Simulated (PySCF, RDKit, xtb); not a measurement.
**Which structure has the formula LiBC−?**

Given the formula LiBC− (charge -1, odd number of electrons) and nothing else, which arrangement of the atoms is the most stable in the gas at 1000 K, and what are its properties?

The funnel: GFN2-xTB relaxations, single points with a density functional, relaxations at PBE0-D4/def2-TZVPD, harmonic vibrations (at GFN2-xTB), and a last energy at a higher level. All values are calculated.

2 further runs of the same task are left out: 2 set aside as unsound or not needed.

## Step 1: Candidates

All bonding patterns within simple valence rules are listed by program: one Lewis structure each, at most two rings and one unusual centre or charged pair. O–O, O–halogen and N–halogen bonds and N–N–N chains are not drawn. That gives 3 candidates.

| label | SMILES | spin |
| --- | --- | --- |
| c432 | [Li][B-]#[C] | doublet |
| c498 | [Li-]1[B]=[C]1 | doublet |
| c881 | [Li][C-]=[B] | doublet |

Candidates are built by distance geometry, with a force field where one applies, in up to four conformers (letters a to d). 2 starts with atoms placed at random are added, to find patterns that the rules miss.

## Step 2: First filter: tight binding

All 8 starts are relaxed the same way. One of them, c498b (enumerated, embedded by distance geometry and UFF), in full:

Contents of start.xyz:

```xyz
3
c498b
C     -0.365650     0.755963     0.213802
B      0.664229     0.586654    -0.469776
Li    -0.869271     1.120641    -1.620004
```

Run with:

```bash
xtb start.xyz --gfn 2 --opt --chrg -1 --uhf 1
```

Standard output (excerpt; [...] marks lines left out):

```text
* xtb version 6.7.1
[...]
          :  # basis functions                  12          :
[...]
          :  # electrons                         9          :
[...]
          :  Hamiltonian                  GFN2-xTB          :
[...]
          :  net charge                         -1          :
          :  unpaired electrons                  1          :
[...]
   *** convergence criteria satisfied after 19 iterations ***
[...]
   *** GEOMETRY OPTIMIZATION CONVERGED AFTER 6 ITERATIONS ***
[...]
   *** convergence criteria satisfied after 3 iterations ***
[...]
         ::                     SUMMARY                     ::
         :::::::::::::::::::::::::::::::::::::::::::::::::::::
         :: total energy              -3.522281864880 Eh    ::
         :: gradient norm              0.000178301532 Eh/a0 ::
         :: HOMO-LUMO gap              2.010909819507 eV    ::
         ::.................................................::
         :: SCC energy                -3.580580944335 Eh    ::
         :: -> isotropic ES            0.185524452259 Eh    ::
         :: -> anisotropic ES          0.012039206518 Eh    ::
         :: -> anisotropic XC         -0.015502003274 Eh    ::
         :: -> dispersion             -0.001016990302 Eh    ::
         :: repulsion energy           0.058299079454 Eh    ::
         :: add. restraining           0.000000000000 Eh    ::
         :: total charge              -0.999999999994 e     ::
         :::::::::::::::::::::::::::::::::::::::::::::::::::::
[...]
         5        1.0000            0.0468589               1.2751 (HOMO)
         6                          0.1207584               3.2860 (LUMO)
[...]
     #   Z          covCN         q      C6AA      α(0)
     1   6          1.673    -0.509    49.508    11.408
     2   5          1.734    -0.099    48.802    14.721
     3   3          1.592    -0.393    66.086    24.587
[...]
     #   Z sym  total        # sym  WBO       # sym  WBO       # sym  WBO
 ---------------------------------------------------------------------------
     1   6      3.438 --     2      2.320     3      1.119
     2   5      3.332 --     1      2.320     3      1.013
     3   3      2.131 --     1      1.119     2      1.013
 ---------------------------------------------------------------------------
[...]
molecular dipole:
                 x           y           z       tot (Debye)
 q only:        0.922      -1.677       1.062
   full:       -0.201      -1.247      -0.081       3.217
molecular quadrupole (traceless):
[...]
          | TOTAL ENERGY               -3.522281864880 Eh   |
          | GRADIENT NORM               0.000178301532 Eh/α |
          | HOMO-LUMO GAP               2.010909819507 eV   |
           -------------------------------------------------
[...]
```

## Step 3: What the search left

8 of the 8 relaxations converged; 6 ended on a minimum already found. 2 distinct structures remain:

| label | start | SMILES after | spin | energy (kcal/mol) |
| --- | --- | --- | --- | --- |
| c263 | random and drawn | [Li]1[B][C]1 ‡ | doublet | 0.0 |
| c432a | drawn | [Li][B-]#[C] | doublet | 10.9 |

‡ marks the bonded skeleton alone, with all bonds drawn single: no Lewis structure was assigned that passes a check against the bond lengths.

GFN2-xTB has no spin polarisation, so it can't rank spin states and is rough for open shells.

## Step 4: Second filter: single points

A choice of the minima (the low ones first, few conformers of a pattern, up to a cap) and the lowest that fell apart get a single point at r2SCAN-D4/def2-SVPD on the tight-binding geometry, and one at HF/STO-3G for comparison. The first, c263:

Contents of mol.xyz:

```xyz
3
CBLi
C      0.750263     0.581416    -0.837933
B      0.377785    -0.752436    -0.880944
Li    -0.971977     0.456121     0.017457
```

Contents of calc.py:

```python
from pyscf import gto, dft

system = gto.M(
    atom='mol.xyz',
    basis='def2-svpd',
    charge=-1,
    spin=1,
    verbose=3,
    max_memory=3720,
)

myscf = dft.UKS(system, xc='r2scan')
myscf = myscf.density_fit(auxbasis='def2-universal-jkfit')
myscf.conv_tol = 1e-09
myscf.grids.level = 3
myscf.disp = 'd4'
myscf.max_cycle = 100
myscf.kernel()
if not myscf.converged:
    myscf = myscf.newton().run(myscf.mo_coeff, myscf.mo_occ)
for _ in range(3):
    mo, _, stable, _ = myscf.stability(return_status=True)
    if stable:
        break
    myscf.kernel(myscf.make_rdm1(mo, myscf.mo_occ))

e_tot = myscf.e_tot
print('E = %.10f Eh' % e_tot)
```

Run with:

```bash
OMP_NUM_THREADS=2 python calc.py
```

Standard output:

```text
WARN: HOMO -0.242452010787441 >= LUMO -0.242452010787441

converged SCF energy = -70.2163586244337  <S^2> = 0.77434173  2S+1 = 2.0241954
<class 'pyscf.df.df_jk.DFUKS'> wavefunction is stable in the internal stability analysis
E = -70.2163586244 Eh
```

Wall time 16 s (2 threads of Arm Neoverse V2, shared host); peak memory 0.29 GiB.

Relative energies in kcal/mol, each column from its lowest structure that stays in one piece:

| label | SMILES | spin | GFN2-xTB | HF/STO-3G | r2SCAN-D4/def2-SVPD |
| --- | --- | --- | --- | --- | --- |
| c263 | [Li]1[B][C]1 ‡ | doublet | 0.0 | 0.0 | 0.0 |

‡ marks the bonded skeleton alone, with all bonds drawn single: no Lewis structure was assigned that passes a check against the bond lengths.

1 screening run gave no result.

## Step 5: Third filter: density-functional geometries

1 candidate is relaxed at PBE0-D4/def2-TZVPD (chosen among the lowest in one piece). The first, c263:

Contents of calc.py:

```python
# [Li-]1[B]=[C]1
from pyscf import gto, dft
from pyscf.geomopt.geometric_solver import kernel as optimise

system = gto.M(
    atom=[
    ('C', (0.750263, 0.581416, -0.837933)),
    ('B', (0.377785, -0.752436, -0.880944)),
    ('Li', (-0.971977, 0.456121, 0.017457)),
],
    verbose=3,
    basis='def2-tzvpd',
    charge=-1,
    max_memory=3720,
    spin=1,
)

mf = dft.UKS(system, xc='pbe0')
mf = mf.density_fit(auxbasis='def2-universal-jkfit')
mf.max_cycle = 100
mf.grids.level = 3
mf.conv_tol = 1e-09
mf.disp = 'd4'
converged, mol_eq = optimise(mf, maxsteps=120, convergence_set='GAU')
print('converged:', converged)
print(mol_eq.tostring())

mf.reset(mol_eq)
system = mol_eq
mf.kernel()
if not mf.converged:
    mf = mf.newton().run(mf.mo_coeff, mf.mo_occ)
energy = mf.e_tot
print('Final energy', energy)
```

Run with:

```bash
OMP_NUM_THREADS=2 python calc.py
```

Standard output:

```text
#|     Arguments passed to driver run_optimizer():      |#
convergence_set           GAU
maxiter                   120
----------------------------------------------------------
Custom engine selected.
Bonds will be generated from interatomic distances less than 1.20 times sum of covalent radii
9 internal coordinates being used (instead of 9 Cartesians)
Internal coordinate system (atoms numbered from 1):
Distance 1-2
Distance 1-3
Distance 2-3
Angle 2-1-3
Angle 1-2-3
Angle 1-3-2
Translation-X 1-3
Translation-Y 1-3
Translation-Z 1-3
Rotation-A 1-3
Rotation-B 1-3
Rotation-C 1-3
> ===== Optimization Info: ====
> Job type: Energy minimization
> Maximum number of optimization cycles: 120
> Initial / maximum trust radius (Angstrom): 0.100 / 0.300
> Convergence Criteria:
> Will converge when all 5 criteria are reached:
>  |Delta-E| < 1.00e-06
>  RMS-Grad  < 3.00e-04
>  Max-Grad  < 4.50e-04
>  RMS-Disp  < 1.20e-03
>  Max-Disp  < 1.80e-03
> === End Optimization Info ===

Geometry optimization cycle 1
Cartesian coordinates (Angstrom)
 Atom        New coordinates             dX        dY        dZ
   C   0.750263   0.581416  -0.837933    0.000000 -0.000000  0.000000
   B   0.377785  -0.752436  -0.880944    0.000000  0.000000  0.000000
  Li  -0.971977   0.456121   0.017457    0.000000  0.000000  0.000000

WARN: Mole.unit (angstrom) is changed to Bohr

WARN: HOMO -0.235388278225553 >= LUMO -0.23538827822555

converged SCF energy = -70.2270828930159  <S^2> = 0.77490185  2S+1 = 2.0247487
--------------- DFUKS_Scanner gradients ---------------
         x                y                z
0 C    -0.0005912885    -0.0080864074    -0.0011268280
1 B    -0.0051142335     0.0147934461     0.0051581759
2 Li     0.0057299065    -0.0067359712    -0.0040939186
----------------------------------------------
cycle 1: E = -70.227082893  dE = -70.2271  norm(grad) = 0.0208227
Step    0 : Gradient = 1.202e-02/1.648e-02 (rms/max) Energy = -70.2270828930
Hessian Eigenvalues: 5.00000e-02 5.00000e-02 5.00000e-02 ... 9.75720e-02 1.48199e-01 4.55839e-01

Geometry optimization cycle 2
Cartesian coordinates (Angstrom)
 Atom        New coordinates             dX        dY        dZ
   C   0.746616   0.582739  -0.835263   -0.003647  0.001323  0.002670
   B   0.392915  -0.766494  -0.890382    0.015130 -0.014058 -0.009438
  Li  -0.984235   0.469775   0.026211   -0.012258  0.013654  0.008754
converged SCF energy = -70.2278585591946  <S^2> = 0.77568552  2S+1 = 2.0255227
--------------- DFUKS_Scanner gradients ---------------
         x                y                z
0 C     0.0023063347    -0.0002524287    -0.0012295218
1 B    -0.0046308749     0.0046098215     0.0031341418
2 Li     0.0023327418    -0.0043924930    -0.0019531461
----------------------------------------------
cycle 2: E = -70.2278585592  dE = -0.000775666  norm(grad) = 0.00937888
Step    1 : Displace = 1.778e-02/2.316e-02 (rms/max) Trust = 1.000e-01 (=) Grad = 5.415e-03/7.247e-03 (rms/max) E (change) = -70.2278585592 (-7.757e-04) Quality = 1.506
Hessian Eigenvalues: 4.70547e-02 5.00000e-02 5.00000e-02 ... 5.01920e-02 1.31471e-01 5.11373e-01

Geometry optimization cycle 3
Cartesian coordinates (Angstrom)
 Atom        New coordinates             dX        dY        dZ
   C   0.734806   0.579899  -0.828652   -0.011810 -0.002839  0.006610
   B   0.418164  -0.782726  -0.904543    0.025249 -0.016232 -0.014161
  Li  -0.998380   0.491356   0.037385   -0.014145  0.021581  0.011174
converged SCF energy = -70.2283552686376  <S^2> = 0.7763848  2S+1 = 2.026213
--------------- DFUKS_Scanner gradients ---------------
         x                y                z
0 C     0.0032896687     0.0029441323    -0.0011645054
1 B    -0.0022397783    -0.0014485188     0.0008631559
2 Li    -0.0010661346    -0.0015469524     0.0002732768
----------------------------------------------
cycle 3: E = -70.2283552686  dE = -0.000496709  norm(grad) = 0.0056842
Step    2 : Displace = 2.629e-02/3.381e-02 (rms/max) Trust = 1.414e-01 (+) Grad = 3.282e-03/4.566e-03 (rms/max) E (change) = -70.2283552686 (-4.967e-04) Quality = 1.250
Hessian Eigenvalues: 3.37320e-02 5.00000e-02 5.00000e-02 ... 5.00864e-02 1.27872e-01 5.29226e-01

Geometry optimization cycle 4
Cartesian coordinates (Angstrom)
 Atom        New coordinates             dX        dY        dZ
   C   0.724461   0.577421  -0.823091   -0.010345 -0.002478  0.005561
   B   0.431759  -0.788724  -0.911321    0.013595 -0.005998 -0.006779
  Li  -1.001186   0.502769   0.040918   -0.002806  0.011412  0.003533
converged SCF energy = -70.2284712397257  <S^2> = 0.77646524  2S+1 = 2.0262924
--------------- DFUKS_Scanner gradients ---------------
         x                y                z
0 C     0.0023164265     0.0019390471    -0.0008413108
1 B    -0.0008266225    -0.0015425712     0.0001309117
2 Li    -0.0015168885    -0.0004544283     0.0006921242
----------------------------------------------
cycle 4: E = -70.2284712397  dE = -0.000115971  norm(grad) = 0.00398748
Step    3 : Displace = 1.360e-02/1.652e-02 (rms/max) Trust = 2.000e-01 (+) Grad = 2.302e-03/3.136e-03 (rms/max) E (change) = -70.2284712397 (-1.160e-04) Quality = 1.388
Hessian Eigenvalues: 2.59743e-02 5.00000e-02 5.00000e-02 ... 5.01799e-02 1.06861e-01 4.93096e-01

Geometry optimization cycle 5
Cartesian coordinates (Angstrom)
 Atom        New coordinates             dX        dY        dZ
   C   0.714932   0.576231  -0.817779   -0.009529 -0.001191  0.005312
   B   0.441079  -0.791182  -0.915253    0.009320 -0.002458 -0.003932
  Li  -0.999566   0.510464   0.041522    0.001620  0.007695  0.000604
converged SCF energy = -70.2285160408609  <S^2> = 0.77633191  2S+1 = 2.0261608
--------------- DFUKS_Scanner gradients ---------------
         x                y                z
0 C     0.0008383598     0.0004710011    -0.0003435330
1 B     0.0000264121    -0.0006223817    -0.0001413068
2 Li    -0.0008964426     0.0000900619     0.0004709544
----------------------------------------------
cycle 5: E = -70.2285160409  dE = -4.48011e-05  norm(grad) = 0.00157615
Step    4 : Displace = 9.684e-03/1.111e-02 (rms/max) Trust = 2.828e-01 (+) Grad = 9.100e-04/1.021e-03 (rms/max) E (change) = -70.2285160409 (-4.480e-05) Quality = 1.230
Hessian Eigenvalues: 2.67362e-02 4.99942e-02 5.00000e-02 ... 5.03901e-02 8.22496e-02 4.81655e-01

Geometry optimization cycle 6
Cartesian coordinates (Angstrom)
 Atom        New coordinates             dX        dY        dZ
   C   0.712151   0.577027  -0.815893   -0.002781  0.000796  0.001886
   B   0.442992  -0.790355  -0.915371    0.001913  0.000826 -0.000117
  Li  -0.997242   0.511881   0.040616    0.002324  0.001417 -0.000905
converged SCF energy = -70.2285223827868  <S^2> = 0.77622123  2S+1 = 2.0260516
--------------- DFUKS_Scanner gradients ---------------
         x                y                z
0 C     0.0001530730    -0.0000391269    -0.0000841946
1 B     0.0001111018    -0.0001247103    -0.0000979320
2 Li    -0.0002955276     0.0001010131     0.0001675040
----------------------------------------------
cycle 6: E = -70.2285223828  dE = -6.34193e-06  norm(grad) = 0.000441742
Step    5 : Displace = 2.559e-03/3.467e-03 (rms/max) Trust = 3.000e-01 (+) Grad = 2.550e-04/3.544e-04 (rms/max) E (change) = -70.2285223828 (-6.342e-06) Quality = 1.236
Hessian Eigenvalues: 3.05699e-02 4.44388e-02 5.00000e-02 ... 5.00281e-02 6.28014e-02 4.88151e-01

Geometry optimization cycle 7
Cartesian coordinates (Angstrom)
 Atom        New coordinates             dX        dY        dZ
   C   0.712113   0.578408  -0.815383   -0.000038  0.001381  0.000510
   B   0.443158  -0.788879  -0.914637    0.000166  0.001477  0.000734
  Li  -0.995974   0.511766   0.039972    0.001268 -0.000116 -0.000644
converged SCF energy = -70.2285232642922  <S^2> = 0.77619407  2S+1 = 2.0260247
--------------- DFUKS_Scanner gradients ---------------
         x                y                z
0 C    -0.0000294730    -0.0000958311    -0.0000021339
1 B     0.0000267159     0.0000095801    -0.0000319722
2 Li    -0.0000273380     0.0000225284     0.0000178172
----------------------------------------------
cycle 7: E = -70.2285232643  dE = -8.81505e-07  norm(grad) = 0.000116004
Step    6 : Displace = 1.010e-03/1.399e-03 (rms/max) Trust = 3.000e-01 (=) Grad = 6.697e-05/1.003e-04 (rms/max) E (change) = -70.2285232643 (-8.815e-07) Quality = 1.118
Hessian Eigenvalues: 3.05699e-02 4.44388e-02 5.00000e-02 ... 5.00281e-02 6.28014e-02 4.88151e-01
Converged! =D

converged: True
C           0.71211322        0.57840804       -0.81538291
B           0.44315802       -0.78887862       -0.91463666
Li         -0.99597399        0.51176582        0.03997198

WARN: HOMO -0.229469760093867 >= LUMO -0.229469760093867

converged SCF energy = -70.228523264578  <S^2> = 0.77618038  2S+1 = 2.0260112
Final energy -70.228523264578
```

It took 28 s on 2 threads of Arm Neoverse V2, shared host; peak memory 0.6 GiB.

Energy change by step (eV): 0.0000, -0.0211, -0.0346, -0.0378, -0.0390, -0.0392, -0.0392.

After the run. Bond lengths: C1–B2 1.397 Å, C1–Li3 1.911 Å, B2–Li3 2.162 Å. Angles: C1–B2–Li3 60.5°, B2–C1–Li3 80.0°, C1–Li3–B2 39.5°.

## Step 6: Ranking at PBE0-D4/def2-TZVPD

| label | spin | r2SCAN-D4/def2-SVPD (kcal/mol) | PBE0-D4/def2-TZVPD, relaxed (kcal/mol) | time |
| --- | --- | --- | --- | --- |
| c263 | doublet | 0.0 | 0.0 | 28 s |

## Step 7: Vibrations and thermal terms

The lowest few in one piece go on as finalists. In this search the thermal terms come from GFN2-xTB at its own nearest minimum. The first, c263:

Contents of start.xyz:

```xyz
3
c263
C      0.712113     0.578408    -0.815383
B      0.443158    -0.788879    -0.914637
Li    -0.995974     0.511766     0.039972
```

Run with:

```bash
xtb start.xyz --gfn 2 --ohess tight --chrg -1 --uhf 1
```

Standard output (excerpt; [...] marks lines left out):

```text
* xtb version 6.7.1
[...]
          :  # basis functions                  12          :
[...]
          :  # electrons                         9          :
[...]
          :  Hamiltonian                  GFN2-xTB          :
[...]
          :  net charge                         -1          :
          :  unpaired electrons                  1          :
[...]
   *** convergence criteria satisfied after 19 iterations ***
[...]
   *** GEOMETRY OPTIMIZATION CONVERGED AFTER 7 ITERATIONS ***
[...]
   *** convergence criteria satisfied after 3 iterations ***
[...]
         ::                     SUMMARY                     ::
         :::::::::::::::::::::::::::::::::::::::::::::::::::::
         :: total energy              -3.522281896460 Eh    ::
         :: gradient norm              0.000055818516 Eh/a0 ::
         :: HOMO-LUMO gap              2.010490591469 eV    ::
         ::.................................................::
         :: SCC energy                -3.580518687538 Eh    ::
         :: -> isotropic ES            0.185507195204 Eh    ::
         :: -> anisotropic ES          0.012041988527 Eh    ::
         :: -> anisotropic XC         -0.015504167120 Eh    ::
         :: -> dispersion             -0.001016988941 Eh    ::
         :: repulsion energy           0.058236791079 Eh    ::
         :: add. restraining           0.000000000000 Eh    ::
         :: total charge              -0.999999999994 e     ::
         :::::::::::::::::::::::::::::::::::::::::::::::::::::
[...]
         5        1.0000            0.0468440               1.2747 (HOMO)
         6                          0.1207282               3.2852 (LUMO)
[...]
     #   Z          covCN         q      C6AA      α(0)
     1   6          1.673    -0.509    49.506    11.408
     2   5          1.734    -0.099    48.804    14.721
     3   3          1.592    -0.393    66.086    24.588
[...]
molecular dipole:
                 x           y           z       tot (Debye)
 q only:       -0.070      -0.767       0.950
   full:       -1.344      -0.035       1.722       5.553
molecular quadrupole (traceless):
[...]
          | TOTAL ENERGY               -3.522281896370 Eh   |
          | TOTAL ENTHALPY             -3.512271097156 Eh   |
          | TOTAL FREE ENERGY          -3.539856172640 Eh   |
          | GRADIENT NORM               0.000056282621 Eh/α |
[...]
```

## Step 8: Zero-point energy and free-energy terms

As xtb prints them, at 298.15 K, with its own treatment of low modes (the shares below are weighted at 1000 K all the same):

| label | SMILES | spin | lowest mode (cm⁻¹) | zero-point (kcal/mol) | G − E (kcal/mol) |
| --- | --- | --- | --- | --- | --- |
| c263 | [Li]1[B][C]1 ‡ | doublet | 315 | 3.6 | -11.0 |

‡ marks the bonded skeleton alone, with all bonds drawn single: no Lewis structure was assigned that passes a check against the bond lengths.

## Step 9: The final energy

Each finalist gets a single point at CCSD(T)/def2-SVPD.

c263, CCSD(T)/def2-SVPD:

Contents of input.py:

```python
from pyscf import gto, cc

mol = gto.M(
    atom=[
    ('C', (0.712113, 0.578408, -0.815383)),
    ('B', (0.443158, -0.788879, -0.914637)),
    ('Li', (-0.995974, 0.511766, 0.039972)),
],
    charge=-1,
    spin=1,
    verbose=3,
    basis='def2-svpd',
    max_memory=3720,
)

hf = mol.UHF()
hf.conv_tol = 1e-09
hf.max_cycle = 100
hf.kernel()
if not hf.converged:
    hf = hf.newton().run(hf.mo_coeff, hf.mo_occ)
for _ in range(3):
    mo, _, stable, _ = hf.stability(return_status=True)
    if stable:
        break
    hf.kernel(hf.make_rdm1(mo, hf.mo_occ))

mycc = cc.CCSD(hf, frozen=2)
mycc.kernel()
e_t = mycc.ccsd_t()
energy = mycc.e_tot + e_t
print('Final energy', energy)
```

Run with:

```bash
OMP_NUM_THREADS=2 python input.py
```

Standard output:

```text
WARN: HOMO -0.154435949609012 >= LUMO -0.154435949609012

converged SCF energy = -69.7622931270569  <S^2> = 1.0558599  2S+1 = 2.2854846
<class 'pyscf.scf.uhf.UHF'> wavefunction is stable in the internal stability analysis
E(UCCSD) = -70.00499883976892  E_corr = -0.2427057127120297
UCCSD(T) correction = -0.0183583991196978
Final energy -70.02335723888861
```

Wall time 7.5 s (2 threads of Arm Neoverse V2, shared host); peak memory 0.38 GiB.

(Continued in part 2 of 2.)
